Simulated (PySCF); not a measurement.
Gas-phase reaction: i-Si4H10 + C4H8 (1-butene) = 3 CH3SiH + CH3SiH3

Method: PySCF energies plus ideal-gas RRHO corrections (1 bar). S°(298 K) at PBE0/def2-TZVP differs from the NASA 1993 table for C4H8 (1-butene) (-15 J/mol/K); whether the harmonic model or the table's entry is off was not settled. † marks an energy on the PBE0/def2-TZVP geometry and frequencies; other levels use their own. MP2 freezes the core. 6-31G* has spherical d functions here. All species are closed-shell singlets. B3LYP is the form with VWN-RPA correlation. CH3SiH: computed as isolated molecules; such fragments, hydroxides, amides, oligomers or adducts are transient or little studied in the gas. MP2 isn't extrapolated to the basis-set limit; its ΔH°(298 K) is 485.5 kJ in def2-SVP and 473.7 kJ in def2-TZVPP. The harmonic model lacks anharmonicity and excited electronic states, which grow with temperature; levels with a mode under 35 cm⁻¹ are left out. Internal rotation in i-Si4H10, C4H8 (1-butene), CH3SiH, CH3SiH3 is treated as a harmonic vibration of one conformer, which makes the entropy rough.

```csv
level,"ΔE electronic, kJ","ΔH°(298 K), kJ","ΔS°(298 K), J/K","ΔG°(2500 K), kJ"
B3LYP/def2-TZVP†,430,421,337,-352
BLYP/def2-TZVP†,405,396,337,-377
HF/6-31G*,424,413,332,-350
MP2/def2-SVP†,495,485,337,-287
MP2/def2-TZVPP†,483,474,337,-299
PBE/def2-SVP,498,489,342,-294
PBE0/def2-SVP†,506,497,337,-276
ωB97M-V/def2-TZVP†,436,427,337,-346
ωB97X-V/def2-TZVP†,494,485,337,-288
```
ΔH° is lowest at BLYP/def2-TZVP† and highest at PBE0/def2-SVP†. No reference value is set beside these.
